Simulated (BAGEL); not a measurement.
# [SiH3]− (SMILES [SiH3-]): HF/6-31G(d) (density fitting with qzvpp-jkfit, spherical functions)

Aim: the vertical ionisation energy of [SiH3]− at HF/6-31G* (density fitting with qzvpp-jkfit, spherical functions), from 2 runs. 

The results are computed with BAGEL 1.2.2.

2 further runs of the same task are left out: 2 that didn't finish.

**1. The molecule**

The species is [SiH3]− (4 atoms), meant as a singlet with charge -1. SMILES: `[SiH3-]`. The coordinates come from a PBE0-D4/def2-TZVPD relaxation.

Bond lengths: Si1–H2 1.546 Å, Si1–H3 1.546 Å, Si1–H4 1.546 Å. Angles: H2–Si1–H3 94.1°, H2–Si1–H4 94.1°, H3–Si1–H4 94.1°.

**2. The energy at HF/6-31G(d) (density fitting with qzvpp-jkfit, spherical functions)**

input.json reads:

```json
{ "bagel" : [

{
  "title" : "molecule",
  "basis" : "6-31gs.json",
  "df_basis" : "qzvpp-jkfit",
  "angstrom" : true,
  "geometry" : [
    { "atom" : "Si", "xyz" : [       0.539700,      -0.050700,      -0.300900 ] },
    { "atom" : "H", "xyz" : [       0.426600,       0.622300,       1.085900 ] },
    { "atom" : "H", "xyz" : [      -0.298500,      -1.283700,       0.106800 ] },
    { "atom" : "H", "xyz" : [      -0.667800,       0.712200,      -0.891800 ] }
  ]
},

{
  "title" : "hf",
  "charge" : -1
},

{
  "title" : "print",
  "file" : "orbitals.molden",
  "orbitals" : true
}

]}
```

The basis set 6-31G* is read from a file made from the Basis Set Exchange's data (not shown).

Launch:

```console
$ BAGEL_NUM_THREADS=1 BAGEL input.json > input.out
```

Output:

```text
* using 1 threads per process

  ===============================================================
  ===============================================================

  *** Geometry ***

  { "atom" : "Si", "xyz" : [      1.019885,     -0.095809,     -0.568619 ] },
  { "atom" : "H", "xyz" : [      0.806157,      1.175977,      2.052054 ] },
  { "atom" : "H", "xyz" : [     -0.564083,     -2.425841,      0.201823 ] },
  { "atom" : "H", "xyz" : [     -1.261959,      1.345863,     -1.685258 ] },

  Number of auxiliary basis functions:      182

  Since a DF basis is specified, we compute 2- and 3-index integrals:
    o Being stored without compression. Storage requirement is 0.001 GB

  Number of basis functions:       24
  Number of electrons      :       17

    * METHOD: MOLECULE                             0.03

  *** RHF ***

  === Nuclear Repulsion ===
    15.0809836817

      * DIIS with orbital gradients will be used.

  === RHF iteration (6-31gs.json) ===
      0       -290.58368388          0.01238904           0.00
      1       -290.60313444          0.00332910           0.00
      2       -290.60477881          0.00080249           0.00
      3       -290.60496170          0.00013613           0.00
      4       -290.60497044          0.00002280           0.00
      5       -290.60497071          0.00000246           0.00
      6       -290.60497071          0.00000025           0.00
      7       -290.60497071          0.00000004           0.00
      8       -290.60497071          0.00000001           0.00
    * SCF iteration converged.

    * Permanent dipole moment:
           (    0.150378,    -0.014125,    -0.084001) a.u.

    * METHOD: HF                                   0.04

    * METHOD: PRINT                                0.00

  ===============================================================
```

Wall time 0.2 s (1 thread of Arm Neoverse V1, shared host).

**3. Doublet neutral SiH3, same level**

hf.json reads:

```json
{ "bagel" : [

{
  "title" : "molecule",
  "basis" : "6-31gs.json",
  "df_basis" : "qzvpp-jkfit",
  "angstrom" : true,
  "geometry" : [
    { "atom" : "Si", "xyz" : [       0.539700,      -0.050700,      -0.300900 ] },
    { "atom" : "H", "xyz" : [       0.426600,       0.622300,       1.085900 ] },
    { "atom" : "H", "xyz" : [      -0.298500,      -1.283700,       0.106800 ] },
    { "atom" : "H", "xyz" : [      -0.667800,       0.712200,      -0.891800 ] }
  ]
},

{ "title" : "uhf", "nopen" : 1 },

{ "title" : "print", "file" : "orbitals.molden", "orbitals" : true }

]}
```

The basis set 6-31G* is read from a file made from the Basis Set Exchange's data (not shown).

Launch:

```console
$ BAGEL_NUM_THREADS=1 BAGEL hf.json > hf.out
```

Output:

```text
* using 1 threads per process

  ===============================================================
  ===============================================================

  *** Geometry ***

  { "atom" : "Si", "xyz" : [      1.019885,     -0.095809,     -0.568619 ] },
  { "atom" : "H", "xyz" : [      0.806157,      1.175977,      2.052054 ] },
  { "atom" : "H", "xyz" : [     -0.564083,     -2.425841,      0.201823 ] },
  { "atom" : "H", "xyz" : [     -1.261959,      1.345863,     -1.685258 ] },

  Number of auxiliary basis functions:      182

  Since a DF basis is specified, we compute 2- and 3-index integrals:
    o Being stored without compression. Storage requirement is 0.001 GB

  Number of basis functions:       24
  Number of electrons      :       17

    * METHOD: MOLECULE                             0.03

  *** Open-shell HF ***

  === Nuclear Repulsion ===
    15.0809836817

      * DIIS with orbital gradients will be used.

  === UHF iteration (6-31gs.json) ===
      0       -290.55321579          0.02505252           0.00
      1       -290.57595516          0.00779013           0.00
      2       -290.57836252          0.00294998           0.00
      3       -290.57884688          0.00064151           0.00
      4       -290.57887825          0.00018571           0.00
      5       -290.57888684          0.00006265           0.00
      6       -290.57889088          0.00001841           0.00
      7       -290.57889154          0.00000766           0.00
      8       -290.57889170          0.00000166           0.00
      9       -290.57889170          0.00000023           0.00
     10       -290.57889170          0.00000004           0.00
     11       -290.57889170          0.00000001           0.00
    * SCF iteration converged.

    * S^2 (UHF) is 0.7525

    * Permanent dipole moment:
           (   -0.528909,     0.049715,     0.294813) a.u.

    * METHOD: UHF                                  0.07

    * METHOD: PRINT                                0.00

  ===============================================================
```

Wall time 0.22 s (1 thread of Arm Neoverse V1, shared host).

**4. Summary of results**

Level: HF/6-31G* (density fitting with qzvpp-jkfit, spherical functions).

| quantity | value |
| --- | --- |
| singlet [SiH3]−: total energy | -290.60497 Eh |
| singlet [SiH3]−: HOMO energy | -1.52 eV |
| singlet [SiH3]−: LUMO energy | 10.06 eV |
| singlet [SiH3]−: HOMO–LUMO gap (to an unbound level, set by the basis) | 11.58 eV |
| doublet neutral SiH3: total energy | -290.57889 Eh |
| doublet neutral SiH3: dipole moment | 1.54 D |
| doublet neutral SiH3: ⟨S²⟩ | 0.752 |
| vertical detachment energy (to the doublet neutral) | 0.710 eV |

In words: Removing an electron at fixed nuclei costs 0.71 eV (68.5 kJ/mol). The negative HOMO energy of the first species, 1.52 eV, lies 0.81 eV above that difference.
